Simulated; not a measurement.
**1T (CdI2-type) HfSe2: bulk modulus B0 by level of theory**

No measured value is used here.

| level (code) | value (GPa) | cell (Å³/atom) |
|---|---|---|
| LDA | 31.6 | 23.26 |
| PBE | 2.7 | 29.08 |
| PBEsol | 19.5 | 24.57 |
| r²SCAN | 15.0 | 26.56 |

Density-functional levels without +SOC have no spin–orbit coupling. LDA, PBE, PBEsol, r²SCAN: the cell comes from a level without a dispersion term, which matters for the spacing of layers, chains or molecules. Each level is taken at its own relaxed cell. Cutoffs differ between the levels. The program's density-functional and Hartree–Fock values are scalar-relativistic unless marked +SOC, with PAW data made under PBE.

The program is a first-principles code.
